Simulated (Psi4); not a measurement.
Psi4 input (wB97X-D/6-31G*):

```
memory 1500 MB

molecule {
1 2
C    -0.02656740   -0.39643901    0.74037214
N    -0.04025319    0.87186173    0.00009760
C    -0.04739019   -0.39723479   -0.73890413
H     0.88684478    1.28341918   -0.01317394
H    -0.93332050   -0.60983971    1.29271705
H    -0.96932769   -0.61121579   -1.26527787
H     0.88822522   -0.70100522    1.23593203
H     0.85309603   -0.70234775   -1.25968851
symmetry c1
no_reorient
no_com
}

set {
  basis 6-31G*
  reference uks
  scf_type pk
  dft_radial_points 99
  dft_spherical_points 590
  e_convergence 1e-8
  d_convergence 1e-7
  maxiter 150
}

e = energy('wb97x-d')
print_out(f'\nFINAL {e:.10f} DIPOLE {variable("CURRENT DIPOLE")[0]:.6f} {variable("CURRENT DIPOLE")[1]:.6f} {variable("CURRENT DIPOLE")[2]:.6f}\n')
```

From the output:

```
  HONO-1 :   11  A 1.9991161
  HONO-0 :   12  A 1.0000000
  LUNO+0 :   13  A 0.0008839
  LUNO+1 :   14  A 0.0003207
  LUNO+2 :   15  A 0.0002000
  LUNO+3 :   16  A 0.0001708

Computation Completed

Properties will be evaluated at   0.000000,   0.000000,   0.000000 [a0]

Properties computed using the SCF density matrix

 Multipole Moments:

 ------------------------------------------------------------------------------------
     Multipole            Electronic (a.u.)      Nuclear  (a.u.)        Total (a.u.)
 ------------------------------------------------------------------------------------

 L = 1.  Multiply by 2.5417464519 to convert [e a0] to [Debye]
 Dipole X            :          0.4346382           -0.0000001            0.4346381
 Dipole Y            :         -0.0417061            0.0000000           -0.0417060
 Dipole Z            :         -0.0060957            0.0000000           -0.0060957
 Magnitude           :                                                    0.4366770

 ------------------------------------------------------------------------------------

FINAL -133.5231667382 DIPOLE 0.434638 -0.041706 -0.006096

*** Psi4 exiting successfully. Buy a developer a beer!
```

The dipole moment of an ion depends on the origin.

The geometry given is a B3LYP-D3(BJ)/def2-TZVP minimum of the species of charge 0 and multiplicity 1, not of this state.
